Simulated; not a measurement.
Level of theory: the program with B3LYP-D3(BJ)/def2-TZVP. In this run the bonds changed from the drawn structure [CH2]O[CH2]. No frequencies were computed at this level; a stability line speaks of the orbitals, not of the geometry.

Input:
```yaml
crystal:
  periodic: [false, false, false]
  atoms:
    - { symbol: C, position_ang: [-1.236975, -0.295798, 0.281022] }
    - { symbol: O, position_ang: [0.041858, -0.325608, 0.861242] }
    - { symbol: C, position_ang: [0.919405, 0.043948, -0.16064] }
    - { symbol: H, position_ang: [-1.459541, 0.753894, 0.030621] }
    - { symbol: H, position_ang: [-1.134272, -0.877523, -0.669416] }
    - { symbol: H, position_ang: [1.895963, -0.444147, -0.112668] }
    - { symbol: H, position_ang: [0.973563, 1.145234, -0.23016] }
basis:
  gaussian: { orbitals: def2-tzvp }
hamiltonian:
  xc: b3lyp
  dispersion: d3bj
relax:
  max_steps: 150
```

Output:

```
Functional definition: B3LYP
687 factors; their error is unknown
mean field evaluation 1: about -4178.7628 eV, gradient 4.2e1 eV
mean field evaluation 2: about -4171.4814 eV, gradient 6.8e1 eV
mean field evaluation 4: about -4182.1484 eV, gradient 1.4e1 eV
mean field evaluation 8: about -4182.6545 eV, gradient 3.8e-2 eV
mean field evaluation 16: about -4182.6421 eV, gradient 6.7e-5 eV
mean field -4182.64211357 eV, -153.7092625772 hartree, gradient 8.3e-6 eV, S^2 0.000000; 0 other end points of the search recorded, 0 dependent functions left out
reference -4182.64233589 eV, -153.7092707470 hartree; 12, 12 occupied and 105, 105 virtual orbitals, 687 factors
relax step   1: F+E_penalty+E_count = -4182.79007931 eV  Δ(F+E_penalty+E_count) = +0.000e0 eV  max|allowed force component| = 3.977e0 eV/Å  Δτ_max = 0.0000 Å  (29 SCF iters, accepted)
these checks for a lower state are left out or cut short: starts, cluster_reference, orbital_swaps, neighbouring_geometries, increment
687 factors; their error is unknown
mean field -4183.72842512 eV, -153.7491837901 hartree, gradient 2.4e-5 eV, S^2 0.000000; 0 other end points of the search recorded, 0 dependent functions left out
reference -4183.72864704 eV, -153.7491919455 hartree; 12, 12 occupied and 105, 105 virtual orbitals, 687 factors
relax step   2: F+E_penalty+E_count = -4183.87372819 eV  Δ(F+E_penalty+E_count) = -1.084e0 eV  max|allowed force component| = 2.309e0 eV/Å  Δτ_max = 0.1932 Å  (37 SCF iters, accepted)
these checks for a lower state are left out or cut short: starts, cluster_reference, orbital_swaps, neighbouring_geometries, increment
687 factors; their error is unknown
mean field evaluation 32: about -4184.2894 eV, gradient 6.2e-3 eV
mean field -4184.28937032 eV, -153.7697981460 hartree, gradient 1.3e-5 eV, S^2 0.000000; 0 other end points of the search recorded, 0 dependent functions left out
reference -4184.28958898 eV, -153.7698061817 hartree; 12, 12 occupied and 105, 105 virtual orbitals, 687 factors
relax step   3: F+E_penalty+E_count = -4184.42662782 eV  Δ(F+E_penalty+E_count) = -5.529e-1 eV  max|allowed force component| = 2.272e0 eV/Å  Δτ_max = 0.1972 Å  (36 SCF iters, accepted)
these checks for a lower state are left out or cut short: starts, cluster_reference, orbital_swaps, neighbouring_geometries, increment
687 factors; their error is unknown
mean field -4185.30407620 eV, -153.8070878994 hartree, gradient 1.9e-5 eV, S^2 0.000000; 0 other end points of the search recorded, 0 dependent functions left out
reference -4185.30429511 eV, -153.8070959441 hartree; 12, 12 occupied and 105, 105 virtual orbitals, 687 factors
relax step   4: F+E_penalty+E_count = -4185.43893455 eV  Δ(F+E_penalty+E_count) = -1.012e0 eV  max|allowed force component| = 3.474e0 eV/Å  Δτ_max = 0.1951 Å  (34 SCF iters, accepted)
these checks for a lower state are left out or cut short: starts, cluster_reference, orbital_swaps, neighbouring_geometries, increment
687 factors; their error is unknown
mean field -4186.08733980 eV, -153.8358723057 hartree, gradient 7.2e-6 eV, S^2 0.000000; 0 other end points of the search recorded, 0 dependent functions left out
reference -4186.08756148 eV, -153.8358804525 hartree; 12, 12 occupied and 105, 105 virtual orbitals, 687 factors
relax step   5: F+E_penalty+E_count = -4186.22350665 eV  Δ(F+E_penalty+E_count) = -7.846e-1 eV  max|allowed force component| = 3.367e0 eV/Å  Δτ_max = 0.1948 Å  (34 SCF iters, accepted)
these checks for a lower state are left out or cut short: starts, cluster_reference, orbital_swaps, neighbouring_geometries, increment
687 factors; their error is unknown
mean field -4186.56628721 eV, -153.8534732983 hartree, gradient 1.5e-5 eV, S^2 0.000000; 0 other end points of the search recorded, 0 dependent functions left out
reference -4186.56650075 eV, -153.8534811458 hartree; 12, 12 occupied and 105, 105 virtual orbitals, 687 factors
relax step   6: F+E_penalty+E_count = -4186.70215823 eV  Δ(F+E_penalty+E_count) = -4.787e-1 eV  max|allowed force component| = 3.435e-1 eV/Å  Δτ_max = 0.1396 Å  (29 SCF iters, accepted)
these checks for a lower state are left out or cut short: starts, cluster_reference, orbital_swaps, neighbouring_geometries, increment
687 factors; their error is unknown
mean field evaluation 64: about -4186.5760 eV, gradient 1.4e-5 eV
mean field -4186.57598452 eV, -153.8538296682 hartree, gradient 1.4e-5 eV, S^2 0.000000; 0 other end points of the search recorded, 0 dependent functions left out
reference -4186.57619717 eV, -153.8538374826 hartree; 12, 12 occupied and 105, 105 virtual orbitals, 687 factors
relax step   7: F+E_penalty+E_count = -4186.71167918 eV  Δ(F+E_penalty+E_count) = -9.521e-3 eV  max|allowed force component| = 1.474e-1 eV/Å  Δτ_max = 0.0176 Å  (30 SCF iters, accepted)
these checks for a lower state are left out or cut short: starts, cluster_reference, orbital_swaps, neighbouring_geometries, increment
687 factors; their error is unknown
mean field -4186.57706857 eV, -153.8538695061 hartree, gradient 1.4e-5 eV, S^2 0.000000; 0 other end points of the search recorded, 0 dependent functions left out
reference -4186.57728099 eV, -153.8538773125 hartree; 12, 12 occupied and 105, 105 virtual orbitals, 687 factors
relax step   8: F+E_penalty+E_count = -4186.71270672 eV  Δ(F+E_penalty+E_count) = -1.028e-3 eV  max|allowed force component| = 2.814e-2 eV/Å  Δτ_max = 0.0123 Å  (30 SCF iters, accepted)
these checks for a lower state are left out or cut short: starts, cluster_reference, orbital_swaps, neighbouring_geometries, increment
687 factors; their error is unknown
mean field -4186.57728627 eV, -153.8538775064 hartree, gradient 1.4e-5 eV, S^2 0.000000; 0 other end points of the search recorded, 0 dependent functions left out
reference -4186.57749876 eV, -153.8538853154 hartree; 12, 12 occupied and 105, 105 virtual orbitals, 687 factors
relax step   9: F+E_penalty+E_count = -4186.71289969 eV  Δ(F+E_penalty+E_count) = -1.930e-4 eV  max|allowed force component| = 3.339e-2 eV/Å  Δτ_max = 0.0046 Å  (31 SCF iters, accepted)
these checks for a lower state are left out or cut short: starts, cluster_reference, orbital_swaps, neighbouring_geometries, increment
687 factors; their error is unknown
mean field -4186.57731645 eV, -153.8538786154 hartree, gradient 1.4e-5 eV, S^2 0.000000; 0 other end points of the search recorded, 0 dependent functions left out
reference -4186.57752897 eV, -153.8538864255 hartree; 12, 12 occupied and 105, 105 virtual orbitals, 687 factors
relax step  10: F+E_penalty+E_count = -4186.71292668 eV  Δ(F+E_penalty+E_count) = -2.698e-5 eV  max|allowed force component| = 2.113e-3 eV/Å  Δτ_max = 0.0011 Å  (31 SCF iters, accepted)
687 factors; their error is unknown
mean field evaluation 96: about -4186.5647 eV, gradient 3.9e0 eV
mean field -4186.57731645 eV, -153.8538786154 hartree, gradient 1.4e-5 eV, S^2 0.000000; 1 other end points of the search recorded, 0 dependent functions left out
reference -4186.57752897 eV, -153.8538864255 hartree; 12, 12 occupied and 105, 105 virtual orbitals, 687 factors
Total energy: -4186.71313920 eV, -153.8588700095 hartree
Atom 0 at    -0.715158    -0.149390    -0.060291 Å, force    -0.000843     0.000819     0.000243 eV/Å
Atom 1 at     0.043141    -0.274180     1.143051 Å, force    -0.000025    -0.001810     0.000633 eV/Å
Atom 2 at     0.711491     0.172676    -0.036832 Å, force     0.001604     0.000591    -0.001163 eV/Å
Atom 3 at    -1.445689     0.653682    -0.065431 Å, force     0.000379    -0.001343    -0.000853 eV/Å
Atom 4 at    -1.045810    -1.086220    -0.498101 Å, force     0.000125     0.001608     0.000765 eV/Å
Atom 5 at     1.425906    -0.528252    -0.457589 Å, force    -0.001140     0.002113     0.001394 eV/Å
Atom 6 at     1.026120     1.211683    -0.024805 Å, force    -0.000100    -0.001976    -0.001019 eV/Å
Dipole moment:    -0.014751     0.093666    -0.390511 e Å
```

Cost: about 16 core-seconds (a rough figure).
